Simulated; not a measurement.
**H3Si (charge -1): test of scalar relativity from a Python script**

Aim: a test of scalar relativity, for H3Si (charge -1), run from a script.

All numbers are computed with an electronic-structure code through its Python package. The levels of theory stand in the script.

## 1. The system

Bond lengths: Si1–H2 1.485 Å, Si1–H3 1.485 Å, Si1–H4 1.485 Å. Angles: H2–Si1–H3 108.7°, H2–Si1–H4 108.7°, H3–Si1–H4 108.7°.

Input file h3si.xyz:

```xyz
4

Si   -0.00210    0.00050    0.38520
H    -0.56110    1.27490   -0.13300
H     1.38590   -0.15120   -0.12050
H    -0.82260   -1.12420   -0.13160
```

## 2. Script

Contents of x2c.py:

```python
import dft as az
import numpy as np

mol = az.Crystal.molecule_from_extxyz("h3si.xyz")

calculation = mol.calculation().functional("pbe0").charge(-1).forces()
sets = {"none": "cc-pVTZ", "scalar": "cc-pVTZ-DK"}
found = {kind: calculation.basis(gaussian=basis).pseudopotentials(relativity=kind).run(threads=1).report for kind, basis in sets.items()}
for kind, each in found.items():
    dipole = 4.803205 * np.linalg.norm(each["charge_distribution"]["dipole_moment_e_ang"])
    print(f"{kind:7s} E = {each['free_energy_ev']:.4f} eV  dipole {dipole:.3f} D  largest force component {np.abs(each['forces_ev_ang']).max():.4f} eV/A")
print(f"relativity lowers the total energy by {found['none']['free_energy_ev'] - found['scalar']['free_energy_ev']:.3f} eV")
```

## 3. The input behind the calls

The package turns the script's settings into the engine's input (first run):

```yaml
crystal:
  periodic: [false, false, false]
  atoms:
    - { symbol: Si, position_ang: [-0.0021, 0.0005, 0.3852] }
    - { symbol: H, position_ang: [-0.5611, 1.2749, -0.133] }
    - { symbol: H, position_ang: [1.3859, -0.1512, -0.1205] }
    - { symbol: H, position_ang: [-0.8226, -1.1242, -0.1316] }
basis:
  gaussian:
    orbitals: cc-pVTZ
hamiltonian:
  xc: pbe0
  pseudopotentials:
    relativity: none
total_charge: -1.0
output:
  forces: true
```

## 4. The run

Started as:

```console
$ python x2c.py
```

Log:

```text
none    E = -7922.2502 eV  dipole 1.024 D  largest force component 2.5265 eV/A
scalar  E = -7938.7745 eV  dipole 1.010 D  largest force component 2.5404 eV/A
relativity lowers the total energy by 16.524 eV
```

Run time: 1.6 s. Hardware: 1 thread of Arm Neoverse V2, shared host; peak memory 0.18 GiB.

## 5. What changed from run to run

The engine's inputs for the other runs:

Run 2, against run 1:

```diff
@@ -10 +10 @@
-    orbitals: cc-pVTZ
+    orbitals: cc-pVTZ-DK
@@ -14 +14 @@
-    relativity: none
+    relativity: scalar
```

## 6. The engine's runs

The 2 runs, in the order started:

| run | basis | relativity | energy (eV) | SCF cycles | CPU time (s) |
| --- | --- | --- | --- | --- | --- |
| 1 | cc-pVTZ | none | -7922.2502 | 12 | 0.61 |
| 2 | cc-pVTZ-DK | scalar | -7938.7745 | 12 | 0.64 |

## 7. Results

| quantity | value |
| --- | --- |
| relativistic lowering of the total energy | 16.524 eV |
| runs compared | 2 |

Both runs converged. The geometry is a force-field or estimated start, not a minimum of this method. The basis set changes with the Hamiltonian (a set recontracted for scalar relativity), and most of the change in the total lies in the cores. An ion's dipole depends on the origin; the program takes it about the centre of nuclear charge. Anions want diffuse functions, which this basis lacks. The dipole of an ion depends on the origin.
